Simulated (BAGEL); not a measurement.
# B3LYP/cc-pVDZ (density fitting with qzvpp-jkfit) run of C3H3FN+ (SMILES C[c+]1nc1F)

What is the energy change on altering one bond length of C3H3FN+ at B3LYP/cc-pVDZ (density fitting with qzvpp-jkfit)? 

Program for the calculation: BAGEL 1.2.2.

1 further run of the same task is left out (set aside as unsound or not needed). Runs told in other sessions of the task aren't counted.

## (1) The system as given

C3H3FN+: 8 atoms, total charge +1, spin state singlet. SMILES: `C[c+]1nc1F`. Geometry: relaxed at GFN2-xTB.

Bond lengths: C1–C2 1.407 Å, C2–N3 1.370 Å, C2–C4 1.385 Å, N3–C4 1.315 Å, C4–F5 1.251 Å, C1–H6 1.090 Å, C1–H7 1.102 Å, C1–H8 1.102 Å. Some angles: C1–C2–N3 145.5°, C1–C2–C4 157.4°, N3–C2–C4 57.0°, C2–N3–C4 62.0°, C2–C4–N3 60.9°, C2–C4–F5 153.4°, N3–C4–F5 145.6°, C2–C1–H6 114.0°, C2–C1–H7 109.3°, C2–C1–H8 109.1°.

## (2) The energy at B3LYP/cc-pVDZ (density fitting with qzvpp-jkfit)

dft.json

```json
{ "bagel" : [

{
  "title" : "molecule",
  "basis" : "cc-pvdz.json",
  "df_basis" : "qzvpp-jkfit",
  "angstrom" : true,
  "geometry" : [
    { "atom" : "C", "xyz" : [      -0.832700,      -0.532420,       0.544270 ] },
    { "atom" : "C", "xyz" : [       0.268230,      -0.014620,      -0.162890 ] },
    { "atom" : "N", "xyz" : [       1.412850,      -0.319110,      -0.852260 ] },
    { "atom" : "C", "xyz" : [       1.090790,       0.949520,      -0.721740 ] },
    { "atom" : "F", "xyz" : [       1.413460,       2.129180,      -0.984680 ] },
    { "atom" : "H", "xyz" : [      -1.503420,       0.229600,       0.940930 ] },
    { "atom" : "H", "xyz" : [      -0.471850,      -1.203580,       1.340210 ] },
    { "atom" : "H", "xyz" : [      -1.377350,      -1.238560,      -0.103830 ] }
  ]
},

{
  "title" : "ks",
  "xc_func" : "b3lyp",
  "charge" : 1
},

{
  "title" : "print",
  "file" : "orbitals.molden",
  "orbitals" : true
}

]}
```

The basis set cc-pVDZ is read from a file made from the Basis Set Exchange's data (not shown).

Started as:

```sh
$ BAGEL_NUM_THREADS=1 BAGEL dft.json > dft.out
```

What it wrote:

```text
* using 1 threads per process

  ===============================================================
  ===============================================================

  *** Geometry ***

  { "atom" : "C", "xyz" : [     -1.573575,     -1.006128,      1.028521 ] },
  { "atom" : "C", "xyz" : [      0.506881,     -0.027628,     -0.307817 ] },
  { "atom" : "N", "xyz" : [      2.669900,     -0.603031,     -1.610538 ] },
  { "atom" : "C", "xyz" : [      2.061294,      1.794333,     -1.363891 ] },
  { "atom" : "F", "xyz" : [      2.671052,      4.023567,     -1.860776 ] },
  { "atom" : "H", "xyz" : [     -2.841052,      0.433881,      1.778100 ] },
  { "atom" : "H", "xyz" : [     -0.891667,     -2.274437,      2.532630 ] },
  { "atom" : "H", "xyz" : [     -2.602814,     -2.340539,     -0.196210 ] },

  Number of auxiliary basis functions:      433

  Since a DF basis is specified, we compute 2- and 3-index integrals:
    o Being stored without compression. Storage requirement is 0.025 GB

  Number of basis functions:       85
  Number of electrons      :       37

    * METHOD: MOLECULE                             0.17

  *** Kohn-Sham DFT ***

    * Removing 14804 points whose weight is below 1.00e-10
    * Grid points: 104444

  === Nuclear Repulsion ===
   154.7415038791

       - DIIS with orbital gradients will be used.

  === KS iteration (b3lyp / cc-pvdz.json) ===
      0       -228.17190177          0.12692278           0.28
      1       -157.49038244          0.17639403           0.26
      2       -177.33968930          0.16949413           0.29
      3       -254.89428437          0.09882514           0.30
      4       -254.72188096          0.12463652           0.30
      5       -269.69851467          0.03248508           0.30
      6       -269.71433253          0.03036343           0.38
      7       -270.26674620          0.01018090           0.27
      8       -270.31130885          0.00501413           0.26
      9       -270.32161063          0.00241436           0.28
     10       -270.32339838          0.00159637           0.26
     11       -270.32476851          0.00020697           0.26
     12       -270.32478636          0.00005751           0.27
     13       -270.32478770          0.00003040           0.26
     14       -270.32478797          0.00002139           0.26
     15       -270.32478828          0.00000100           0.26
     16       -270.32478828          0.00000067           0.27
     17       -270.32478828          0.00000010           0.26
     18       -270.32478828          0.00000007           0.26
     19       -270.32478828          0.00000003           0.26
     20       -270.32478828          0.00000001           0.26
    * SCF iteration converged.

    * Permanent dipole moment:
           (    0.943674,     0.398117,    -0.596439) a.u.

    * METHOD: KS                                   6.33

    * METHOD: PRINT                                0.01

  ===============================================================
```

It took 6.9 s on 1 thread of Arm Neoverse V2, shared host; peak memory 0.4 GiB.

## (3) The distorted shape

input.json

```json
{ "bagel": [

{
  "title": "molecule",
  "basis": "cc-pvdz.json",
  "df_basis": "qzvpp-jkfit",
  "angstrom": true,
  "geometry": [
    { "atom": "C", "xyz": [   -1.121372,    0.004493,   -0.092464 ] },
    { "atom": "C", "xyz": [   -0.020442,    0.522293,   -0.799624 ] },
    { "atom": "N", "xyz": [    1.124178,    0.217803,   -1.488994 ] },
    { "atom": "C", "xyz": [    0.802118,    1.486433,   -1.358474 ] },
    { "atom": "F", "xyz": [    1.124788,    2.666093,   -1.621414 ] },
    { "atom": "H", "xyz": [   -1.792092,    0.766513,    0.304196 ] },
    { "atom": "H", "xyz": [   -0.471850,   -1.203580,    1.340210 ] },
    { "atom": "H", "xyz": [   -1.666022,   -0.701647,   -0.740564 ] }
  ]
},
{ "title": "ks", "xc_func": "b3lyp", "charge": 1 },
{ "title": "print", "file": "orbitals.molden", "orbitals": true }

]}
```

The basis set cc-pVDZ is read from a file made from the Basis Set Exchange's data (not shown).

Started as:

```sh
$ BAGEL_NUM_THREADS=1 BAGEL input.json > input.out
```

What it wrote:

```text
* using 1 threads per process

  ===============================================================
  ===============================================================

  *** Geometry ***

  { "atom" : "C", "xyz" : [     -2.119086,      0.008491,     -0.174732 ] },
  { "atom" : "C", "xyz" : [     -0.038630,      0.986991,     -1.511070 ] },
  { "atom" : "N", "xyz" : [      2.124389,      0.411588,     -2.813791 ] },
  { "atom" : "C", "xyz" : [      1.515783,      2.808951,     -2.567144 ] },
  { "atom" : "F", "xyz" : [      2.125541,      5.038186,     -3.064028 ] },
  { "atom" : "H", "xyz" : [     -3.386563,      1.448500,      0.574847 ] },
  { "atom" : "H", "xyz" : [     -0.891667,     -2.274437,      2.532630 ] },
  { "atom" : "H", "xyz" : [     -3.148325,     -1.325921,     -1.399463 ] },

  Number of auxiliary basis functions:      433

  Since a DF basis is specified, we compute 2- and 3-index integrals:
    o Being stored without compression. Storage requirement is 0.025 GB

  Number of basis functions:       85
  Number of electrons      :       37

    * METHOD: MOLECULE                             0.17

  *** Kohn-Sham DFT ***

    * Removing 13912 points whose weight is below 1.00e-10
    * Grid points: 105336

  === Nuclear Repulsion ===
   152.4048746470

       - DIIS with orbital gradients will be used.

  === KS iteration (b3lyp / cc-pvdz.json) ===
      0       -229.01225915          0.12592591           0.28
      1       -158.39301119          0.16378699           0.27
      2       -179.11717895          0.16885968           0.33
      3       -254.51155207          0.09546429           0.31
      4       -266.15956755          0.08466448           0.29
      5       -269.68017211          0.03091947           0.28
      6       -269.85932753          0.02399502           0.52
      7       -270.19393939          0.00459385           0.28
      8       -270.20307532          0.00241579           0.27
      9       -270.20277400          0.00231477           0.27
     10       -270.20567363          0.00081000           0.27
     11       -270.20603185          0.00022475           0.27
     12       -270.20604664          0.00018274           0.27
     13       -270.20606840          0.00002816           0.26
     14       -270.20606829          0.00003005           0.27
     15       -270.20606881          0.00000271           0.27
     16       -270.20606881          0.00000140           0.26
     17       -270.20606881          0.00000089           0.27
     18       -270.20606881          0.00000024           0.27
     19       -270.20606881          0.00000019           0.27
     20       -270.20606881          0.00000002           0.27
     21       -270.20606881          0.00000001           0.27
    * SCF iteration converged.

    * Permanent dipole moment:
           (    0.973881,     0.635154,    -0.902091) a.u.

    * METHOD: KS                                   6.81

    * METHOD: PRINT                                0.01

  ===============================================================
```

It took 7.5 s on 1 thread of Arm Neoverse V2, shared host; peak memory 0.41 GiB.

## (4) What came out

At B3LYP/cc-pVDZ (density fitting with qzvpp-jkfit):

```
                                                         quantity          value
                                        first shape: total energy  -270.32479 Eh
                                         first shape: HOMO energy      -15.24 eV
                                         first shape: LUMO energy       -8.78 eV
                                       first shape: HOMO–LUMO gap        6.46 eV
                                    distorted shape: total energy  -270.20607 Eh
                                     distorted shape: HOMO energy      -14.31 eV
                                     distorted shape: LUMO energy       -9.57 eV
                                   distorted shape: HOMO–LUMO gap        4.74 eV
energy change with the C1–H7 bond stretched from 1.102 to 1.983 Å       3.231 eV
```

In words: With the C1–H7 bond stretched from 1.102 to 1.983 Å the energy rises by 3.23 eV (74 kcal/mol). The first shape isn't relaxed at this level, so the change isn't measured from a minimum.
